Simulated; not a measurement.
Born–Oppenheimer molecular dynamics of BFH$_{5}$P (8 atoms, charge 0, multiplicity 1). It starts at the highest image of a converged band. Of that band: A vibrational analysis at the climbing image gives 2 clearly imaginary modes (883i, 74i cm⁻¹): a point of higher order, so a lower path passes nearby.

Level of theory: RKS PBE0-D4/def2-SVP.

```
ensemble                      : NVE (velocity Verlet)
time step                     : 0.5 fs
steps asked                   : 200
starting velocities drawn for : 100 K
seed                          : 4086
```

First frame:

```xyz
8
Properties=species:S:1:pos:R:3
B 0.094 -0.303 0.204
H -0.230 0.380 1.269
H 1.232 0.032 -0.001
F -0.874 -0.241 -0.743
P 0.339 -2.352 0.957
H -0.816 -2.723 0.212
H 1.241 -2.504 -0.130
H -0.202 -0.712 1.409
```

Q: What does the run give?

A: All steps were run.

| Item | Value |
| --- | --- |
| steps done | 200 |
| time covered | 100 fs |
| mean temperature over the second half | 972 K |
| spread of the potential energy over the second half | 8.8 meV per atom |
| mean potential energy of the second half above the start | -84.5 meV per atom |

The conserved energy stayed within 0.064 meV per atom of its start (net change 0.051 meV per atom), so the integration is sound. The kinetic energy rose, since the run started high on the potential surface and went downhill. It ends in pieces (BFH3P + H2), so much of that is their flight and rotation, not heat. A run of 0.1 ps of so small a system gives no equilibrium averages. The orbitals stay closed-shell, which can raise the energy where a bond breaks towards radicals; this wasn't checked here.

Q: What happens to the structure?

A: Between its relaxed ends the band would form B1–P5, H2–H8 and break B1–H2, P5–H8. These pairs go: B1–P5 2.20 → 1.87 Å, H2–H8 1.10 → 0.77 Å, B1–H2 1.31 → 7.53 Å, P5–H8 1.78 → 7.30 Å. In the last frame they stand as after the step (other bonds may differ from the relaxed reactants and products). Also parted: B1–H8 1.31 → 7.01 Å. It ends as BFH3P + H2. Pairs count as bonded within 1.25 times the sum of covalent radii (0.12 Å more for H–H). This is one draw of velocities; another would differ in detail.

Q: How do temperature and energy run in time?

A: 
| time (fs) | T (K) | potential energy less start (eV) | conserved less start (meV/atom) |
| --- | --- | --- | --- |
| 0 | 100 | 0.000 | 0.00 |
| 8 | 75 | 0.020 | 0.04 |
| 16 | 369 | -0.208 | 0.05 |
| 24 | 721 | -0.481 | 0.02 |
| 32 | 861 | -0.590 | 0.00 |
| 40 | 870 | -0.597 | 0.03 |
| 48 | 998 | -0.696 | 0.03 |
| 56 | 1068 | -0.750 | 0.03 |
| 64 | 1081 | -0.760 | 0.00 |
| 72 | 920 | -0.635 | 0.03 |
| 80 | 957 | -0.664 | 0.04 |
| 88 | 971 | -0.675 | 0.02 |
| 96 | 827 | -0.564 | 0.00 |

Time of the run: 5.4 min on 1 thread of Arm Neoverse V2 (shared host), peak memory 0.12 GiB.
